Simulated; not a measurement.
# How the surface energy of the (110) face (lowest termination tried) of rock-salt LiF moves with the method

No measured value is used here.

```
level (code)     value (J/m²)
---------------  ------------
PBE              [?]
PBEsol          0.83
r²SCAN          0.93
```

Some entries are withheld; supply them.


- PBE, value (J/m²): 0.74

Computed faces are unreconstructed. Each level is taken at its own relaxed cell. The program's density-functional and Hartree–Fock values are scalar-relativistic unless marked +SOC, with PAW data made under PBE.
